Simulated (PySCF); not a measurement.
Isomers of C4H3N and their computed core-level spectra.

The calculation used PySCF 2.14.0, delta-SCF UKS SCAN, pcX-2 on the ionised atom, pcseg-1 elsewhere, spin-free X2C. Geometries: PBE0-D3(BJ)/def2-SVP; isolated species, one conformer each.

Line lists (1s up to Mg, 2p3/2 beyond; areas count atoms within a level, one atom standing for each set equivalent by bonding):
1. C 1s: 290.42 (area 1), 290.90 (area 1), 292.67 (area 1), 292.68 (area 1) eV; N 1s: 405.64 eV
2. C 1s: 291.13 (area 1), 291.67 (area 1), 291.80 (area 1), 292.88 (area 1) eV; N 1s: 405.09 eV
3. C 1s: 291.57 (area 1), 291.63 (area 1), 292.28 (area 1), 292.32 (area 1) eV; N 1s: 404.90 eV
4. C 1s: 291.89 (area 2), 292.09 (area 1), 292.75 (area 1) eV; N 1s: 404.87 eV
5. C 1s: 291.11 (area 1), 291.57 (area 1), 292.72 (area 1), 293.55 (area 1) eV; N 1s: 405.49 eV
6. C 1s: 291.09 (area 1), 291.47 (area 1), 292.36 (area 1), 294.07 (area 1) eV; N 1s: 406.61 eV

Structures:
A. `C#C[C@@H]1C=N1`
B. `N#CC1C=C1`
C. `C#CC1=NC1`
D. `C=C=CC#N`
E. `[N+](#[C-])CC#C`
F. `C#CCC#N`

Task: Match each list to its structure.

Result: 
- 1 = A: another candidate has the same counts of sites, so positions decide. C 1s: 290.42 terminal alkyne carbon, 290.90 alkyne carbon, 292.67 C=N carbon, 292.68 sp3 carbon bound to nitrogen; N 1s: 405.64 C=N nitrogen.
- 2 = C: another candidate has the same counts of sites, so positions decide. C 1s: 291.13 terminal alkyne carbon, 291.67 alkyne carbon, 291.80 sp3 carbon bound to nitrogen, 292.88 C=N carbon; N 1s: 405.09 C=N nitrogen.
- 3 = D: another candidate has the same counts of sites, so positions decide. C 1s: 291.57 outer carbon of cumulated double bonds, 291.63 central carbon of cumulated double bonds, 292.28 outer carbon of cumulated double bonds, 292.32 nitrile carbon; N 1s: 404.90 nitrile nitrogen.
- 4 = B: no other candidate has these counts of sites. C 1s: 291.89 alkene CH carbon (×2), 292.09 nitrile carbon, 292.75 sp3 carbon next to a nitrile; N 1s: 404.87 nitrile nitrogen.
- 5 = F: another candidate has the same counts of sites, so positions decide. C 1s: 291.11 terminal alkyne carbon, 291.57 alkyne carbon, 292.72 nitrile carbon, 293.55 sp3 carbon next to a nitrile; N 1s: 405.49 nitrile nitrogen.
- 6 = E: another candidate has the same counts of sites, so positions decide. C 1s: 291.09 terminal alkyne carbon, 291.47 alkyne carbon, 292.36 isocyanide carbon, 294.07 sp3 carbon bound to nitrogen; N 1s: 406.61 isocyanide nitrogen.

9 of these hole states are spin-contaminated (⟨S²⟩ up to 0.99, against 0.75; counted from 0.85) and less certain.

Run times: 6 timed runs behind this (inputs of 8 atoms) took 15 to 25 s of wall time each (median 17 s), on one thread of Arm Neoverse V1 (where recorded). Some hosts were shared with other jobs.
